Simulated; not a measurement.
**CHO2 (SMILES [O]C=O): U-revPBE/STO-3G**

Aim: the energy change on altering one bond length of CHO2 at U-revPBE/STO-3G, from 2 runs. 

The calculation is run with an electronic-structure code.

54 further runs of the same task are left out: 9 that didn't finish, 45 set aside as unsound or not needed.

## (1) The molecule

CHO2 has 4 atoms, charge 0, and is taken as a doublet. As SMILES, `[O]C=O`. The shape is that of a PBE0-D4/def2-TZVP optimisation.

Bond lengths: O1–C2 1.215 Å, C2–O3 1.215 Å, C2–H4 1.171 Å. Angles: O1–C2–O3 145.7°, O1–C2–H4 107.1°, O3–C2–H4 107.1°.

## (2) A single-point energy at U-revPBE/STO-3G

input.yaml

```yaml
basis:
  gaussian: {orbitals: STO-3G}
crystal:
  periodic: [false, false, false]
  atoms:
    - symbol: O
      position_ang: [-1.139100, 0.040200, 0.481900]
    - symbol: C
      position_ang: [-0.004500, -0.097700, 0.071000]
    - symbol: O
      position_ang: [1.014500, -0.755200, 0.138000]
    - symbol: H
      position_ang: [0.184800, 0.752600, -0.711300]
magnetization: {spin_polarized: true, initial_magnetization: 1}
hamiltonian: {xc: {name: revPBE}}
accuracy: high
```

Launch:

```
$ dft run input.yaml --threads 1 --pin off --max-ram 2610MiB --events-out events.jsonl --progress --plain --runs-dir runs
```

The log of the run:

```text
Warning: RAYON_NUM_THREADS=1 ignored (pool sized by the plan → 1); use --threads N
Functional definition: revPBE
  name "revPBE"
  parameter kappa = 1.245
  parameter beta = 0.06672455060314922
  exchange = pbe_x(kappa = kappa, mu = beta*pi^2/3)
  correlation = pbe_c(beta = beta)
276 factors; integrals over basis functions are off by at most 2.1e-8 eV
mean field evaluation 1: about -5072.1328 eV, gradient 1.7e1 eV
mean field evaluation 2: about -5069.5747 eV, gradient 2.8e1 eV
mean field evaluation 4: about -5073.8133 eV, gradient 2.6e0 eV
mean field evaluation 8: about -5073.8027 eV, gradient 2.2e-2 eV
mean field evaluation 16: about -5073.8027 eV, gradient 1.6e-7 eV
mean field -5073.80267228 eV, -186.4588090592 hartree, gradient 2.4e-8 eV, S^2 0.753012; 1 other end points of the search recorded, 0 dependent functions left out
reference -5073.80267374 eV, -186.4588091131 hartree; 12, 11 occupied and 4, 5 virtual orbitals, 276 factors
Total energy: -5073.80267374 eV, -186.4588091131 hartree
```

It took 1.5 s on 1 thread of Intel Xeon Platinum 8259CL at 2.50GHz (Skylake/Cascade Lake), shared host; peak memory 0.13 GiB.

## (3) The distorted shape, same level

input.yaml

```yaml
crystal:
  periodic: [false, false, false]
  atoms:
    - {symbol: O, position_ang: [-1.422742, 0.074674, 0.584622]}
    - {symbol: C, position_ang: [-0.004500, -0.097700, 0.071000]}
    - {symbol: O, position_ang: [1.014500, -0.755200, 0.138000]}
    - {symbol: H, position_ang: [0.184800, 0.752600, -0.711300]}
basis:
  gaussian:
    orbitals: STO-3G
magnetization:
  spin_polarized: true
  initial_magnetization: 1
hamiltonian:
  xc: {name: revPBE}
accuracy: high
```

Launch:

```
$ dft run input.yaml --threads 1 --pin off --max-ram 2610MiB --events-out events.jsonl --progress --plain --runs-dir runs
```

The log of the run, cut to the lines that bear on the results:

```text
Warning: RAYON_NUM_THREADS=1 ignored (pool sized by the plan → 1); use --threads N
[... 6 set-up lines as earlier in the session ...]
272 factors; integrals over basis functions are off by at most 2.3e-8 eV
mean field evaluation 1: about -5071.8254 eV, gradient 1.7e1 eV
mean field evaluation 2: about -5031.8793 eV, gradient 8.1e1 eV
mean field evaluation 4: about -5072.6404 eV, gradient 1.4e1 eV
mean field evaluation 8: about -5073.9138 eV, gradient 3.8e-1 eV
mean field evaluation 16: about -5073.8486 eV, gradient 1.7e-4 eV
mean field evaluation 32: about -5072.8212 eV, gradient 3.1e0 eV
mean field -5073.84863443 eV, -186.4604981373 hartree, gradient 1.3e-8 eV, S^2 0.754514; 4 other end points of the search recorded, 0 dependent functions left out
reference -5073.84863583 eV, -186.4604981886 hartree; 12, 11 occupied and 4, 5 virtual orbitals, 272 factors
Total energy: -5073.84863583 eV, -186.4604981886 hartree
```

It took 2 s on 1 thread of Intel Xeon Platinum 8259CL at 2.50GHz (Skylake/Cascade Lake), shared host; peak memory 0.13 GiB.

## (4) Summary of results

Level: U-revPBE/STO-3G.

```
                                                         quantity          value
                                        first shape: total energy  -186.45881 Eh
                                                first shape: ⟨S²⟩          0.753
                                    distorted shape: total energy  -186.46050 Eh
                                            distorted shape: ⟨S²⟩          0.755
energy change with the O1–C2 bond stretched from 1.215 to 1.518 Å      -0.046 eV
```

In words: With the O1–C2 bond stretched from 1.215 to 1.518 Å the energy falls by 0.05 eV (4.4 kJ/mol). The first shape isn't relaxed at this level, so the change isn't measured from a minimum. The minimal basis adds a large error of its own.
